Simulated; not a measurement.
# H₁₄NO₅+: geometry at several levels, part 2 of 3

The task, for H₁₄NO₅+: geometry at several levels. Charge +1.

Gaussian bases.

## 4. Relaxation, HF/6-31G*

Contents of input.yaml:

```yaml
crystal:
  periodic: [false, false, false]
  atoms:
    - { symbol: O, position_ang: [-0.82690631, 3.19306773, 0.25598649] }
    - { symbol: O, position_ang: [0.84923869, -0.35960044, -2.01270009] }
    - { symbol: O, position_ang: [-3.18663221, -0.98871745, 0.25227157] }
    - { symbol: O, position_ang: [1.119102, -0.7483311, 1.76639998] }
    - { symbol: O, position_ang: [2.82643822, -1.50538433, -0.35211683] }
    - { symbol: "N", position_ang: [-0.74873264, 0.3924759, 0.09806214] }
    - { symbol: H, position_ang: [-0.6339228, 3.7705307, -0.5056012] }
    - { symbol: H, position_ang: [-1.41260368, 3.73050225, 0.82044736] }
    - { symbol: H, position_ang: [1.59034325, -0.84849092, -1.57986372] }
    - { symbol: H, position_ang: [0.59325728, -0.90775552, -2.77658919] }
    - { symbol: H, position_ang: [-4.0428223, -0.70288434, -0.11688401] }
    - { symbol: H, position_ang: [-3.42854945, -1.55954599, 1.00501029] }
    - { symbol: H, position_ang: [1.8414755, -1.02494623, 1.15233756] }
    - { symbol: H, position_ang: [1.57104782, -0.32723113, 2.52003371] }
    - { symbol: H, position_ang: [3.01166168, -2.46553298, -0.37651601] }
    - { symbol: H, position_ang: [3.70412846, -1.08781677, -0.46225206] }
    - { symbol: H, position_ang: [-0.84249895, 1.43822262, 0.14159828] }
    - { symbol: H, position_ang: [-0.27808118, 0.11065788, -0.80942367] }
    - { symbol: H, position_ang: [-0.09812557, 0.05266379, 0.86352481] }
    - { symbol: H, position_ang: [-1.68484782, -0.07708368, 0.18438459] }
total_charge: 1
basis:
  gaussian: { orbitals: "6-31G*" }
hamiltonian:
  xc: hf
relax:
  f_tol: 0.004
  max_steps: 150
```

Started as:

```bash
$ dft run input.yaml --threads 4 --pin off --max-ram 10240MiB --backend cpu --events-out ev --progress --plain --runs-dir out
```

Output:

```text
Warning: RAYON_NUM_THREADS=4 ignored (pool sized by the plan → 4); use --threads N
The last accepted step is kept in <dir> (removed where the run ends without a failure and the disk answers)
Engine: dft, x86_64-unknown-linux-gnu
Functional definition: HF
  exchange = exact_x
  correlation = 0
1294 factors; integrals over basis functions are off by at most 3.7e-4 eV
mean field evaluation 1: about -11872.7329 eV, gradient 7.7e1 eV
mean field evaluation 2: about -11872.7802 eV, gradient 7.7e1 eV
mean field evaluation 4: about -11883.1016 eV, gradient 3.8e0 eV
mean field evaluation 8: about -11883.1542 eV, gradient 7.0e-2 eV
mean field -11883.15423363 eV, -436.6978633946 hartree, gradient 1.1e-5 eV, S^2 0.000000; 0 other end points of the search recorded, 0 dependent functions left out
the calculation of the forces begins
reference -11883.15423363 eV, -436.6978633946 hartree; 30, 30 occupied and 88, 88 virtual orbitals, 1294 factors
relax step   1: F+E_penalty+E_count = -11883.15423363 eV  Δ(F+E_penalty+E_count) = +0.000e0 eV  max|allowed force component| = 2.132e0 eV/Å  Δτ_max = 0.0000 Å  (33 SCF iters, accepted)
these checks for a lower state are left out or cut short: starts, cluster_reference, orbital_swaps, neighbouring_geometries, increment
1294 factors; integrals over basis functions are off by at most 3.6e-4 eV
mean field evaluation 16: about -11883.5033 eV, gradient 1.4e-3 eV
mean field -11883.50330910 eV, -436.7106916815 hartree, gradient 1.5e-5 eV, S^2 0.000000; 0 other end points of the search recorded, 0 dependent functions left out
the calculation of the forces begins
reference -11883.50330910 eV, -436.7106916815 hartree; 30, 30 occupied and 88, 88 virtual orbitals, 1294 factors
relax step   2: F+E_penalty+E_count = -11883.50330910 eV  Δ(F+E_penalty+E_count) = -3.491e-1 eV  max|allowed force component| = 1.779e0 eV/Å  Δτ_max = 0.1604 Å  (30 SCF iters, accepted)
these checks for a lower state are left out or cut short: starts, cluster_reference, orbital_swaps, neighbouring_geometries, increment
1294 factors; integrals over basis functions are off by at most 3.6e-4 eV
mean field -11883.62900304 eV, -436.7153108485 hartree, gradient 2.0e-5 eV, S^2 0.000000; 0 other end points of the search recorded, 0 dependent functions left out
the calculation of the forces begins
reference -11883.62900304 eV, -436.7153108485 hartree; 30, 30 occupied and 88, 88 virtual orbitals, 1294 factors
relax step   3: F+E_penalty+E_count = -11883.62900304 eV  Δ(F+E_penalty+E_count) = -1.257e-1 eV  max|allowed force component| = 6.129e-2 eV/Å  Δτ_max = 0.1195 Å  (29 SCF iters, accepted)
these checks for a lower state are left out or cut short: starts, cluster_reference, orbital_swaps, neighbouring_geometries, increment
1294 factors; integrals over basis functions are off by at most 3.6e-4 eV
mean field evaluation 32: about -11883.6354 eV, gradient 1.5e-5 eV
mean field -11883.63535007 eV, -436.7155440976 hartree, gradient 1.5e-5 eV, S^2 0.000000; 0 other end points of the search recorded, 0 dependent functions left out
the calculation of the forces begins
reference -11883.63535007 eV, -436.7155440976 hartree; 30, 30 occupied and 88, 88 virtual orbitals, 1294 factors
relax step   4: F+E_penalty+E_count = -11883.63535007 eV  Δ(F+E_penalty+E_count) = -6.347e-3 eV  max|allowed force component| = 5.178e-2 eV/Å  Δτ_max = 0.0819 Å  (30 SCF iters, accepted)
these checks for a lower state are left out or cut short: starts, cluster_reference, orbital_swaps, neighbouring_geometries, increment
1294 factors; integrals over basis functions are off by at most 3.7e-4 eV
mean field -11883.63767796 eV, -436.7156296459 hartree, gradient 1.3e-5 eV, S^2 0.000000; 0 other end points of the search recorded, 0 dependent functions left out
the calculation of the forces begins
reference -11883.63767796 eV, -436.7156296459 hartree; 30, 30 occupied and 88, 88 virtual orbitals, 1294 factors
relax step   5: F+E_penalty+E_count = -11883.63767796 eV  Δ(F+E_penalty+E_count) = -2.328e-3 eV  max|allowed force component| = 1.994e-2 eV/Å  Δτ_max = 0.0519 Å  (31 SCF iters, accepted)
these checks for a lower state are left out or cut short: starts, cluster_reference, orbital_swaps, neighbouring_geometries, increment
1294 factors; integrals over basis functions are off by at most 3.7e-4 eV
mean field -11883.63807183 eV, -436.7156441207 hartree, gradient 1.2e-5 eV, S^2 0.000000; 0 other end points of the search recorded, 0 dependent functions left out
the calculation of the forces begins
reference -11883.63807183 eV, -436.7156441207 hartree; 30, 30 occupied and 88, 88 virtual orbitals, 1294 factors
relax step   6: F+E_penalty+E_count = -11883.63807183 eV  Δ(F+E_penalty+E_count) = -3.939e-4 eV  max|allowed force component| = 1.516e-1 eV/Å  Δτ_max = 0.0435 Å  (31 SCF iters, accepted)
these checks for a lower state are left out or cut short: starts, cluster_reference, orbital_swaps, neighbouring_geometries, increment
1294 factors; integrals over basis functions are off by at most 3.7e-4 eV
mean field -11883.63868741 eV, -436.7156667427 hartree, gradient 1.3e-5 eV, S^2 0.000000; 0 other end points of the search recorded, 0 dependent functions left out
the calculation of the forces begins
reference -11883.63868741 eV, -436.7156667427 hartree; 30, 30 occupied and 88, 88 virtual orbitals, 1294 factors
relax step   7: F+E_penalty+E_count = -11883.63868741 eV  Δ(F+E_penalty+E_count) = -6.156e-4 eV  max|allowed force component| = 1.014e-1 eV/Å  Δτ_max = 0.0219 Å  (31 SCF iters, accepted)
these checks for a lower state are left out or cut short: starts, cluster_reference, orbital_swaps, neighbouring_geometries, increment
1294 factors; integrals over basis functions are off by at most 3.7e-4 eV
mean field -11883.63935855 eV, -436.7156914067 hartree, gradient 1.2e-5 eV, S^2 0.000000; 0 other end points of the search recorded, 0 dependent functions left out
the calculation of the forces begins
reference -11883.63935855 eV, -436.7156914067 hartree; 30, 30 occupied and 88, 88 virtual orbitals, 1294 factors
relax step   8: F+E_penalty+E_count = -11883.63935855 eV  Δ(F+E_penalty+E_count) = -6.711e-4 eV  max|allowed force component| = 5.836e-2 eV/Å  Δτ_max = 0.0613 Å  (31 SCF iters, accepted)
these checks for a lower state are left out or cut short: starts, cluster_reference, orbital_swaps, neighbouring_geometries, increment
1294 factors; integrals over basis functions are off by at most 3.7e-4 eV
mean field evaluation 64: about -11883.6391 eV, gradient 3.0e-1 eV
mean field -11883.63927884 eV, -436.7156884773 hartree, gradient 1.3e-5 eV, S^2 0.000000; 0 other end points of the search recorded, 0 dependent functions left out
the calculation of the forces begins
reference -11883.63927884 eV, -436.7156884773 hartree; 30, 30 occupied and 88, 88 virtual orbitals, 1294 factors
relax step   9: F+E_penalty+E_count = -11883.63927884 eV  Δ(F+E_penalty+E_count) = +7.971e-5 eV  max|allowed force component| = 1.756e-1 eV/Å  Δτ_max = 0.0921 Å  (31 SCF iters, rejected (line search))
these checks for a lower state are left out or cut short: starts, cluster_reference, orbital_swaps, neighbouring_geometries, increment
1294 factors; integrals over basis functions are off by at most 3.7e-4 eV
mean field -11883.63983141 eV, -436.7157087839 hartree, gradient 1.2e-5 eV, S^2 0.000000; 0 other end points of the search recorded, 0 dependent functions left out
the calculation of the forces begins
reference -11883.63983141 eV, -436.7157087839 hartree; 30, 30 occupied and 88, 88 virtual orbitals, 1294 factors
relax step  10: F+E_penalty+E_count = -11883.63983141 eV  Δ(F+E_penalty+E_count) = -4.729e-4 eV  max|allowed force component| = 6.006e-2 eV/Å  Δτ_max = 0.0451 Å  (30 SCF iters, accepted)
these checks for a lower state are left out or cut short: starts, cluster_reference, orbital_swaps, neighbouring_geometries, increment
1294 factors; integrals over basis functions are off by at most 3.7e-4 eV
mean field -11883.63997409 eV, -436.7157140273 hartree, gradient 1.3e-5 eV, S^2 0.000000; 0 other end points of the search recorded, 0 dependent functions left out
the calculation of the forces begins
reference -11883.63997409 eV, -436.7157140273 hartree; 30, 30 occupied and 88, 88 virtual orbitals, 1294 factors
relax step  11: F+E_penalty+E_count = -11883.63997409 eV  Δ(F+E_penalty+E_count) = -1.427e-4 eV  max|allowed force component| = 4.256e-2 eV/Å  Δτ_max = 0.0346 Å  (31 SCF iters, accepted)
these checks for a lower state are left out or cut short: starts, cluster_reference, orbital_swaps, neighbouring_geometries, increment
1294 factors; integrals over basis functions are off by at most 3.7e-4 eV
mean field -11883.64000317 eV, -436.7157150960 hartree, gradient 1.3e-5 eV, S^2 0.000000; 0 other end points of the search recorded, 0 dependent functions left out
the calculation of the forces begins
reference -11883.64000317 eV, -436.7157150960 hartree; 30, 30 occupied and 88, 88 virtual orbitals, 1294 factors
relax step  12: F+E_penalty+E_count = -11883.64000317 eV  Δ(F+E_penalty+E_count) = -2.908e-5 eV  max|allowed force component| = 2.437e-2 eV/Å  Δτ_max = 0.0233 Å  (31 SCF iters, accepted)
these checks for a lower state are left out or cut short: starts, cluster_reference, orbital_swaps, neighbouring_geometries, increment
1294 factors; integrals over basis functions are off by at most 3.7e-4 eV
mean field -11883.64003513 eV, -436.7157162705 hartree, gradient 9.0e-6 eV, S^2 0.000000; 0 other end points of the search recorded, 0 dependent functions left out
the calculation of the forces begins
reference -11883.64003513 eV, -436.7157162705 hartree; 30, 30 occupied and 88, 88 virtual orbitals, 1294 factors
relax step  13: F+E_penalty+E_count = -11883.64003513 eV  Δ(F+E_penalty+E_count) = -3.196e-5 eV  max|allowed force component| = 2.287e-2 eV/Å  Δτ_max = 0.0069 Å  (24 SCF iters, accepted)
these checks for a lower state are left out or cut short: starts, cluster_reference, orbital_swaps, neighbouring_geometries, increment
1294 factors; integrals over basis functions are off by at most 3.7e-4 eV
mean field evaluation 96: about -11883.5696 eV, gradient 3.3e-1 eV
mean field -11883.64004558 eV, -436.7157166546 hartree, gradient 1.5e-5 eV, S^2 0.000000; 0 other end points of the search recorded, 0 dependent functions left out
the calculation of the forces begins
reference -11883.64004558 eV, -436.7157166546 hartree; 30, 30 occupied and 88, 88 virtual orbitals, 1294 factors
relax step  14: F+E_penalty+E_count = -11883.64004558 eV  Δ(F+E_penalty+E_count) = -1.045e-5 eV  max|allowed force component| = 1.462e-2 eV/Å  Δτ_max = 0.0037 Å  (24 SCF iters, accepted)
these checks for a lower state are left out or cut short: starts, cluster_reference, orbital_swaps, neighbouring_geometries, increment
1294 factors; integrals over basis functions are off by at most 3.7e-4 eV
mean field -11883.64005057 eV, -436.7157168378 hartree, gradient 6.6e-5 eV, S^2 0.000000; 0 other end points of the search recorded, 0 dependent functions left out
the calculation of the forces begins
reference -11883.64005057 eV, -436.7157168378 hartree; 30, 30 occupied and 88, 88 virtual orbitals, 1294 factors
relax step  15: F+E_penalty+E_count = -11883.64005057 eV  Δ(F+E_penalty+E_count) = -4.986e-6 eV  max|allowed force component| = 5.615e-3 eV/Å  Δτ_max = 0.0024 Å  (21 SCF iters, accepted)
these checks for a lower state are left out or cut short: starts, cluster_reference, orbital_swaps, neighbouring_geometries, increment
1294 factors; integrals over basis functions are off by at most 3.7e-4 eV
mean field -11883.64005242 eV, -436.7157169058 hartree, gradient 4.4e-5 eV, S^2 0.000000; 0 other end points of the search recorded, 0 dependent functions left out
the calculation of the forces begins
reference -11883.64005242 eV, -436.7157169058 hartree; 30, 30 occupied and 88, 88 virtual orbitals, 1294 factors
relax step  16: F+E_penalty+E_count = -11883.64005242 eV  Δ(F+E_penalty+E_count) = -1.852e-6 eV  max|allowed force component| = 2.931e-3 eV/Å  Δτ_max = 0.0013 Å  (19 SCF iters, accepted)
1294 factors; integrals over basis functions are off by at most 3.7e-4 eV
mean field -11883.64005242 eV, -436.7157169058 hartree, gradient 4.4e-5 eV, S^2 0.000000; 1 other end points of the search recorded, 0 dependent functions left out
the calculation of the forces begins
reference -11883.64005242 eV, -436.7157169058 hartree; 30, 30 occupied and 88, 88 virtual orbitals, 1294 factors
Total energy: -11883.64005242 eV, -436.7157169058 hartree
Atom 0 at    -1.167898     3.323914     0.140459 Å, force     0.001166     0.001017    -0.001919 eV/Å
Atom 1 at     0.889613    -0.549207    -1.975655 Å, force    -0.000279     0.000920     0.002931 eV/Å
Atom 2 at    -3.412901    -0.809943     0.438900 Å, force     0.001811    -0.001810     0.002140 eV/Å
Atom 3 at     1.295171    -0.654857     1.707454 Å, force    -0.001194     0.000212    -0.002311 eV/Å
Atom 4 at     3.132476    -1.698365    -0.390218 Å, force     0.000607     0.000013    -0.000023 eV/Å
Atom 5 at    -0.797318     0.432648     0.103696 Å, force    -0.000912     0.001033    -0.000004 eV/Å
Atom 6 at    -0.782260     3.953625    -0.456048 Å, force    -0.000783    -0.001432     0.001093 eV/Å
Atom 7 at    -1.657820     3.830036     0.776716 Å, force    -0.000560     0.000393     0.000730 eV/Å
Atom 8 at     1.669184    -0.968575    -1.620876 Å, force    -0.000161    -0.000024    -0.000774 eV/Å
Atom 9 at     0.882570    -0.713942    -2.909314 Å, force     0.000535    -0.000597    -0.002171 eV/Å
Atom 10 at    -4.215794    -0.581791    -0.013067 Å, force    -0.001925     0.000376    -0.001013 eV/Å
Atom 11 at    -3.623504    -1.553191     0.990527 Å, force     0.000418     0.001340    -0.001026 eV/Å
Atom 12 at     1.986464    -1.029930     1.168107 Å, force    -0.000095    -0.000183     0.000755 eV/Å
Atom 13 at     1.600075    -0.669986     2.605072 Å, force     0.001054    -0.000251     0.001592 eV/Å
Atom 14 at     3.281871    -2.636830    -0.414055 Å, force    -0.000360     0.000115     0.000065 eV/Å
Atom 15 at     3.987265    -1.295290    -0.492595 Å, force    -0.000401    -0.000239    -0.000008 eV/Å
Atom 16 at    -0.909318     1.443123     0.122375 Å, force     0.000764    -0.000235    -0.000262 eV/Å
Atom 17 at    -0.364990     0.143953    -0.772257 Å, force    -0.000261     0.000034     0.000082 eV/Å
Atom 18 at    -0.166659     0.135499     0.846314 Å, force    -0.000159     0.000021     0.000050 eV/Å
Atom 19 at    -1.703255    -0.016092     0.212573 Å, force     0.000735    -0.000702     0.000073 eV/Å
Dipole moment:     0.086546    -0.044044    -0.010216 e Å
```

It took 14 s on 4 threads of Intel Xeon Platinum 8375C at 2.90GHz (Ice Lake), shared host; peak memory 0.26 GiB.

Step by step:

```
step  energy from step 1 (eV)  largest force component (eV/Å)
   1                   0.0000                          2.1316
   2                  -0.3491                          1.7792
   3                  -0.4748                          0.0613
   4                  -0.4811                          0.0518
   5                  -0.4834                          0.0199
   6                  -0.4838                          0.1516
   7                  -0.4845                          0.1014
   8                  -0.4851                          0.0584
   9                  -0.4850                          0.1756
  10                  -0.4856                          0.0601
  11                  -0.4857                          0.0426
  12                  -0.4858                          0.0244
  13                  -0.4858                          0.0229
  14                  -0.4858                          0.0146
  15                  -0.4858                          0.0056
  16                  -0.4858                          0.0029
```

Step 1 is the start. Step 9 was tried and not accepted.

Before: Bond lengths: O1–H7 0.975 Å, O1–H8 0.975 Å, O2–H9 0.988 Å, O2–H10 0.974 Å, O3–H11 0.975 Å, O3–H12 0.975 Å, O4–H13 0.988 Å, O4–H14 0.974 Å, O5–H15 0.978 Å, O5–H16 0.978 Å, N6–H17 1.051 Å, N6–H18 1.060 Å, N6–H19 1.061 Å, N6–H20 1.051 Å. Angles: H7–O1–H8 104.2°, H9–O2–H10 105.2°, H11–O3–H12 104.2°, H13–O4–H14 105.2°, H15–O5–H16 104.3°, H17–N6–H18 109.8°, H17–N6–H19 110.1°, H17–N6–H20 111.2°, H18–N6–H19 105.1°, H18–N6–H20 110.3°, H19–N6–H20 110.1°.

After: Bond lengths: O1–H7 0.949 Å, O1–H8 0.949 Å, O2–H9 0.954 Å, O2–H10 0.948 Å, O3–H11 0.949 Å, O3–H12 0.949 Å, O4–H13 0.954 Å, O4–H14 0.948 Å, O5–H15 0.951 Å, O5–H16 0.951 Å, N6–H17 1.017 Å, N6–H18 1.019 Å, N6–H19 1.019 Å, N6–H20 1.017 Å. Angles: H7–O1–H8 106.1°, H9–O2–H10 107.2°, H11–O3–H12 106.1°, H13–O4–H14 107.2°, H15–O5–H16 105.9°, H17–N6–H18 110.1°, H17–N6–H19 110.2°, H17–N6–H20 109.8°, H18–N6–H19 106.3°, H18–N6–H20 110.2°, H19–N6–H20 110.2°.

(Part 2 of 3 ends here.)
